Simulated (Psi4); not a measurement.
# C3H4 (cyclopropene): PBE/cc-pVTZ (ints tolerance 1e-06, sweep point 3)

What is the vertical ionisation energy of C3H4 (cyclopropene) at PBE/cc-pVTZ (ints tolerance 1e-06, sweep point 3)? 

The calculation is run with Psi4 1.11.

4 further runs of the same task are left out: 4 set aside as unsound or not needed.

**1. The structure to begin with**

C3H4 has 7 atoms, charge 0, and is taken as a singlet. As SMILES, `C1=CC1`. The coordinates come from a PBE0-D4/def2-TZVP relaxation.

Bond lengths: C1–C2 1.287 Å, C1–C3 1.498 Å, C2–C3 1.498 Å, C1–H4 1.076 Å, C2–H5 1.076 Å, C3–H6 1.091 Å, C3–H7 1.091 Å. Some angles: C1–C2–C3 64.6°, C2–C1–C3 64.6°, C1–C3–C2 50.9°, C1–C2–H5 149.8°, C3–C2–H5 145.6°, C2–C1–H4 149.8°, C3–C1–H4 145.6°, C1–C3–H6 119.6°, C1–C3–H7 119.6°, C2–C3–H6 119.6°.

**2. The energy at PBE/cc-pVTZ (ints tolerance 1e-06, sweep point 3)**

File calc.py:

```python
import psi4

psi4.set_memory('1600 MB')
psi4.set_num_threads(1)
psi4.core.set_output_file('psi4.out', False)

m = psi4.geometry("""
0 1
C     -0.752090    -0.248530    -0.376670
C      0.214970     0.558440    -0.641260
C      0.341100    -0.196810     0.646440
H     -1.695090    -0.691520    -0.647080
H      0.670660     1.282600    -1.294370
H      0.170440     0.318020     1.592540
H      1.050010    -1.022200     0.720390
symmetry c1
""")

psi4.set_options({
    'basis': 'cc-pVTZ',
    'puream': True,
    'scf_type': 'direct',
    'dft_radial_points': 99,
    'dft_spherical_points': 590,
    'ints_tolerance': 1e-06,
    'maxiter': 60,
})

e_tot, wfn = psi4.energy("pbe", molecule=m, return_wfn=True)
print(f'pbe energy: {e_tot:.10f} Eh')
```

The run is started by

```
$ python calc.py
```

psi4.out, shortened:

```text
[...]
  Running in c1 symmetry.
[...]
  Nuclear repulsion =   64.112493711741223
[...]
  Multiplicity = 1
[...]
  Nalpha       = 11
  Nbeta        = 11
[...]
    Number of basis functions: 146
[...]
   @DF-RKS iter   1:  -116.05866936990481    8.36119e-02   6.32455e-03 ADIIS/DIIS
[...]
   @RKS iter  10:  -116.50143078931875   -5.06123e-08   9.22162e-07 DIIS
[...]
    Orbital Energies [Eh]
    ---------------------
    Doubly Occupied:
       1A     -9.900722     2A     -9.899702     3A     -9.895151
       4A     -0.799882     5A     -0.538418     6A     -0.508526
       7A     -0.454465     8A     -0.391289     9A     -0.308315
      10A     -0.261911    11A     -0.222667
[...]
  @RKS Final Energy:  -116.50143078931875
   => Energetics <=
    Nuclear Repulsion Energy =             64.1124937117412230
    One-Electron Energy =                -282.2977318867550593
    Two-Electron Energy =                 119.2483337984573666
    DFT Exchange-Correlation Energy =     -17.5645264127622767
    Empirical Dispersion Energy =           0.0000000000000000
    VV10 Nonlocal Energy =                  0.0000000000000000
    Total Energy =                       -116.5014307893187464
[...]
 Multipole Moments:
 ------------------------------------------------------------------------------------
     Multipole            Electronic (a.u.)      Nuclear  (a.u.)        Total (a.u.)
 ------------------------------------------------------------------------------------
 L = 1.  Multiply by 2.5417464519 to convert [e a0] to [Debye]
 Dipole X            :         -0.4737871            0.3856001           -0.0881870
 Dipole Y            :          0.2723077           -0.2224843            0.0498234
 Dipole Z            :         -0.8962618            0.7307669           -0.1654949
 Magnitude           :                                                    0.1940306
[...]
```

Standard output:

```text
pbe energy: -116.5014307893 Eh
```

It took 47 s on 1 thread of Intel Xeon at 2.70GHz, shared host; peak memory 1 GiB.

**3. The doublet cation**

File c3h4.py:

```python
import psi4

psi4.set_memory(1600000000)
psi4.set_num_threads(1)
psi4.set_output_file('c3h4.out', False)

mol = psi4.geometry("""
1 2
C     -0.752090    -0.248530    -0.376670
C      0.214970     0.558440    -0.641260
C      0.341100    -0.196810     0.646440
H     -1.695090    -0.691520    -0.647080
H      0.670660     1.282600    -1.294370
H      0.170440     0.318020     1.592540
H      1.050010    -1.022200     0.720390
symmetry c1
""")

psi4.set_options({
    'basis': 'cc-pVTZ',
    'reference': 'uks',
    'puream': True,
    'scf_type': 'direct',
    'dft_radial_points': 99,
    'dft_spherical_points': 590,
    'ints_tolerance': 1e-06,
    'maxiter': 100,
})

result = psi4.energy('pbe')
print(f'pbe energy: {result:.10f} Eh')
```

The run is started by

```
$ python c3h4.py
```

c3h4.out, shortened:

```text
[...]
  Running in c1 symmetry.
[...]
  Nuclear repulsion =   64.112493711741223
[...]
  Multiplicity = 2
[...]
  Nalpha       = 11
  Nbeta        = 10
[...]
    Number of basis functions: 146
[...]
   @DF-UKS iter   1:  -115.92524030796187    2.17041e-01   4.61446e-03 ADIIS/DIIS
[...]
   @UKS iter  10:  -116.14511702416343   -7.74633e-08   2.88870e-07 DIIS
[...]
   @S^2 Observed:                7.521374863E-01
[...]
    Orbital Energies [Eh]
    ---------------------
    Alpha Occupied:
       1A    -10.223619     2A    -10.222598     3A    -10.181764
       4A     -1.115893     5A     -0.832830     6A     -0.787810
       7A     -0.735711     8A     -0.693505     9A     -0.605843
      10A     -0.540863    11A     -0.536131
    Alpha Virtual:
      12A     -0.332914    13A     -0.175244    14A     -0.165820
      15A     -0.143743    16A     -0.126659    17A     -0.116488
      18A     -0.097042    19A     -0.027217    20A     -0.017463
      21A      0.018573    22A      0.034079    23A      0.058988
      24A      0.082607    25A      0.089804    26A      0.100019
[...]
  @UKS Final Energy:  -116.14511702416343
   => Energetics <=
    Nuclear Repulsion Energy =             64.1124937117412230
    One-Electron Energy =                -275.8473560677122123
    Two-Electron Energy =                 112.8442343241466688
    DFT Exchange-Correlation Energy =     -17.2544889923391125
    Empirical Dispersion Energy =           0.0000000000000000
    VV10 Nonlocal Energy =                  0.0000000000000000
    Total Energy =                       -116.1451170241634259
[...]
 Multipole Moments:
 ------------------------------------------------------------------------------------
     Multipole            Electronic (a.u.)      Nuclear  (a.u.)        Total (a.u.)
 ------------------------------------------------------------------------------------
 L = 1.  Multiply by 2.5417464519 to convert [e a0] to [Debye]
 Dipole X            :         -0.4136758            0.3856001           -0.0280757
 Dipole Y            :          0.2387058           -0.2224843            0.0162215
 Dipole Z            :         -0.7840134            0.7307669           -0.0532466
 Magnitude           :                                                    0.0623424
[...]
```

Standard output:

```text
pbe energy: -116.1451170242 Eh
```

Run time: 53 s. Hardware: 1 thread of Intel Xeon at 2.70GHz, shared host; peak memory 1 GiB.

**4. Outcome**

At PBE/cc-pVTZ (ints tolerance 1e-06, sweep point 3):

| quantity | value |
| --- | --- |
| singlet C3H4: total energy | -116.50143 Eh |
| singlet C3H4: dipole moment | 0.49 D |
| singlet C3H4: HOMO energy | -6.06 eV |
| singlet C3H4: LUMO energy | -0.90 eV |
| singlet C3H4: HOMO–LUMO gap | 5.16 eV |
| doublet cation: total energy | -116.14512 Eh |
| doublet cation: HOMO energy (highest over α and β) | -14.59 eV |
| doublet cation: LUMO energy (lowest over α and β) | -13.35 eV |
| doublet cation: ⟨S²⟩ | 0.752 |
| vertical ionisation energy (to the doublet cation) | 9.696 eV |

**Reading.** The vertical ionisation energy comes to 9.70 eV (224 kcal/mol). The negative HOMO energy of the first species, 6.06 eV, lies 3.64 eV below that difference.
